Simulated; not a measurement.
## Relaxing protactinium (body-centred tetragonal)

Theory: DFT, LDA (PW92), plane waves (420 eV) with PAW, scalar-relativistic. (PAW data from PBE, frozen cores regenerated.)

k-point mesh 13×13×11, Fermi-Dirac smearing 0.1 eV, no spin polarisation. The volume is held at 97.5 % of the element's usual volume; shape and atoms relax.

Starting structure:

```yaml
crystal:
  lattice:
    - [-1.9459632313, 1.9459632313, 1.6053576924]
    - [1.9459632313, -1.9459632313, 1.6053576924]
    - [1.9459632313, 1.9459632313, -1.6053576924]
  atoms:
    - { symbol: Pa, position: [0.0, 0.0, 0.0] }
hamiltonian:
  xc: lda
  pseudopotentials:
    kind: paw
    paw:
      Pa: "pseudopotentials/Pa.paw"
basis:
  ecutwfc: 420
  fft_grid_basis: typed
kpoints:
  mp_grid: { grid: [13, 13, 11], shift: [0, 0, 0] }
magnetization:
  spin_polarized: false
scf:
  occupations: { method: fermi_dirac, width: 0.1 }
relax:
  max_steps: 60
  f_tol: 0.01
  cell: { fix: [volume] }
```

Question: What cell and pressure does it end with?

Answer: C2/m (spin ignored) with a = 3.915 Å, c = 3.173 Å (c/a = 0.811), at -5.6 GPa.

Question: How much energy does the relaxation gain?

Answer: 2.9 meV per atom.

Path of the relaxation (the plane waves are chosen anew near the end, which can shift the energy a little):

```tsv
step	E − E(final) (meV/atom)	V (Å³/atom)	P (GPa)	max force (eV/Å)
0	2.85	24.317	-5.62	0.000
1	2.00	24.317	-5.53	0.000
2	-0.01	24.317	-5.58	0.000
3	0.00	24.317	-5.58	0.000
```

The k-point mesh keeps fewer symmetry operations than the starting structure has, so the cell can leave it.

The run behind this took 5.8 s of wall time on 4 threads (processor not recorded). The program was a development build.
